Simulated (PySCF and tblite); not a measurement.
4 constitutional isomers of C₄H₁₁N:

| isomer | SMILES |
| --- | --- |
| A | [CH3:1][C:2]([CH3:3])([CH3:4])[NH2:5] |
| B | [CH3:1][NH:2][CH:3]([CH3:4])[CH3:5] |
| C | [CH3:1][CH:2]([CH3:3])[CH2:4][NH2:5] |
| D | [CH3:1][CH2:2][N:3]([CH3:4])[CH3:5] |

Each isomer is a Boltzmann average at 298.15 K over at most 6 conformers: GFN2-xTB geometries, energies PBE0/def2-TZVP (IEF-PCM, chloroform) (D3(BJ) added where defined), GIAO shieldings PBE0/pcSseg-1 (IEF-PCM, chloroform), GFN2-xTB thermal terms. Programs: PySCF with density fitting and tblite.

What shifts does each isomer give (ppm)?


A: ¹H (against TMS): 1.14 (H1/H3/H4, 9H). ¹³C (against TMS): 49.7 (C2), 34.4 (C1/C3/C4). ¹⁵N (against NH3): 72.3 (N5).

B: ¹H (against TMS): 2.62 (H1, 3H), 2.59 (H3, 1H), 1.05 (H4/H5, 6H). ¹³C (against TMS): 55.4 (C3), 37.6 (C1), 25.1 (C4/C5). ¹⁵N (against NH3): 62.1 (N2).

C: ¹H (against TMS): 2.62 (H4, 2H), 1.31 (H2, 1H), 0.94 (H1/H3, 6H). ¹³C (against TMS): 55.8 (C4), 37.1 (C2), 21.8 (C1/C3). ¹⁵N (against NH3): 33.3 (N5). H not on carbon is left out.

D: ¹H (against TMS): 2.25 (H2, 2H), 2.23 (H4/H5, 6H), 1.11 (H1, 3H). ¹³C (against TMS): 56.6 (C2), 46.9 (C4/C5), 15.9 (C1). ¹⁵N (against NH3): 48.0 (N3).

H on N, O and S are left out: they exchange, and hydrogen bonds move them by several ppm. Unscaled ¹⁵N shifts at such levels can be off by tens of ppm; differences between conformers or isomers are more reliable. Shifts are unscaled: against experiment ¹³C can be off by 15 ppm or more and ¹H by 0.8 ppm. The search found a single conformer for at least one isomer; other rotamers may be missing.


¹⁵N shifts are against a computed isolated NH3 molecule, about 20 ppm from the liquid.

Cost: the calculation behind this (16 atoms in its input) took 5.8 min (wall time) on one thread of Arm Neoverse V2, with a peak memory of 0.88 GiB. The host was shared with other jobs.
